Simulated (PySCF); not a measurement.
**C2H4Si (Si(CCH)H3) at FNO-CCSD(T)/LANL08 (core potential, fno threshold 1e-06)**

What is the energy change on altering one bond length of C2H4Si (Si(CCH)H3) at FNO-CCSD(T)/LANL08 (core potential, fno threshold 1e-06)? Input form: a Python script.

Program for the calculation: PySCF 2.14.0.

**1. The molecule**

C2H4Si has 7 atoms, charge 0, and is taken as a singlet. SMILES: `[H][Si]([H])([H])C#C`. The coordinates come from a GFN2-xTB relaxation.

Bond lengths: Si1–C2 1.848 Å, C2–C3 1.202 Å, C3–H4 1.052 Å, Si1–H5 1.465 Å, Si1–H6 1.464 Å, Si1–H7 1.465 Å. Angles: Si1–C2–C3 179.3°, C2–Si1–H5 108.0°, C2–Si1–H6 108.2°, C2–Si1–H7 108.1°, C2–C3–H4 179.9°, H5–Si1–H6 110.8°, H5–Si1–H7 110.8°, H6–Si1–H7 110.8°.

**2. The energy at FNO-CCSD(T)/LANL08 (core potential, fno threshold 1e-06)**

calc.py

```python
from pyscf import gto, scf, cc

system = gto.Mole()
system.atom = '''
Si    -0.002476     0.005820    -2.061786
C     -0.016913     0.002570     1.431052
C      0.000000    -0.008995     3.702673
H      0.011811    -0.017574     5.691458
H      2.633957     0.014362    -2.905718
H     -1.320503     2.279936    -2.927602
H     -1.305857    -2.276137    -2.930096
'''
system.ecp = {'Si': 'lanl08'}
system.unit = 'bohr'
system.verbose = 4
system.spin = 0
system.max_memory = 1860
system.basis = {'default': 'lanl08', 'C': '6-311g**', 'H': '6-311g**'}
system.build()

myscf = scf.RHF(system)
myscf.kernel()

mycc = cc.FNOCCSD(myscf, thresh=1e-06)
mycc.kernel()
e_t = mycc.ccsd_t()
e_final = mycc.e_tot + mycc.delta_emp2 + e_t
print('Final energy', e_final)
```

Command:

```console
$ OMP_NUM_THREADS=1 python calc.py
```

The log of the run:

```text
PySCF version 2.14.0

[... 59 lines left out ...]
converged SCF energy = -81.7722291795694
[... 13 lines left out ...]
Init t2, MP2 energy = -82.1603435058657  E_corr(MP2) -0.388114326296295
[... 11 lines left out ...]
FNO-CCSD converged
[... 3 lines left out ...]
Final energy -82.2078902314337
```

It took 13 s on 1 thread of Arm Neoverse V2, shared host; peak memory 0.3 GiB.

**3. The distorted shape**

calc.py

```python
from pyscf import gto, cc

molecule = gto.Mole()
molecule.atom = '''
Si    -0.003919     0.005495    -1.712502
C     -0.016913     0.002570     1.431052
C      0.000000    -0.008995     3.702673
H      0.011811    -0.017574     5.691458
H      2.632513     0.014037    -2.556435
H     -1.321947     2.279611    -2.578318
H     -1.307301    -2.276462    -2.580812
'''
molecule.basis = {'default': 'lanl08', 'C': '6-311g**', 'H': '6-311g**'}
molecule.max_memory = 1860
molecule.charge = 0
molecule.unit = 'bohr'
molecule.verbose = 4
molecule.ecp = {'Si': 'lanl08'}
molecule.build()

calc0 = molecule.RHF()
calc0.kernel()

mycc = cc.FNOCCSD(calc0, thresh=1e-06)
mycc.kernel()
e_t = mycc.ccsd_t()
energy = mycc.e_tot + mycc.delta_emp2 + e_t
print(f'total energy: {energy:.8f} hartree')
```

Command:

```console
$ OMP_NUM_THREADS=1 python calc.py
```

The log of the run:

```text
PySCF version 2.14.0

[... 59 lines left out ...]
converged SCF energy = -81.7545522947917
[... 13 lines left out ...]
Init t2, MP2 energy = -82.145083977914  E_corr(MP2) -0.390531683122288
[... 11 lines left out ...]
FNO-CCSD converged
[... 3 lines left out ...]
total energy: -82.19188198 hartree
```

Wall time 14 s (1 thread of Arm Neoverse V2, shared host); peak memory 0.32 GiB.

**4. Summary of results**

At FNO-CCSD(T)/LANL08 (core potential, fno threshold 1e-06):

```
                                                          quantity         value
                                         first shape: total energy  -82.20789 Eh
                 first shape: dipole moment (Hartree–Fock density)        0.02 D
                  first shape: HOMO energy (Hartree–Fock orbitals)     -10.85 eV
                  first shape: LUMO energy (Hartree–Fock orbitals)       3.96 eV
                first shape: HOMO–LUMO gap (Hartree–Fock orbitals)      14.81 eV
                                   first shape: correlation energy    -435.7 mEh
                                       first shape: (T) correction    -15.55 mEh
                                        first shape: T1 diagnostic         0.010
                                     distorted shape: total energy  -82.19188 Eh
             distorted shape: dipole moment (Hartree–Fock density)        0.73 D
              distorted shape: HOMO energy (Hartree–Fock orbitals)     -10.93 eV
              distorted shape: LUMO energy (Hartree–Fock orbitals)       3.82 eV
            distorted shape: HOMO–LUMO gap (Hartree–Fock orbitals)      14.75 eV
                               distorted shape: correlation energy    -437.3 mEh
                                   distorted shape: (T) correction    -15.56 mEh
                                    distorted shape: T1 diagnostic         0.010
energy change with the Si1–C2 bond shortened from 1.848 to 1.664 Å      0.436 eV
```

What this shows: With the Si1–C2 bond shortened from 1.848 to 1.664 Å the energy rises by 0.44 eV (10.0 kcal/mol). The first shape isn't relaxed at this level, so the change isn't measured from a minimum. Mulliken charges (first shape) of the mean-field density run from -0.52 on C2 to +1.23 on Si1. The triples (first shape) make up 3.6 % of the correlation energy. The triples (distorted shape) make up 3.6 % of the correlation energy.
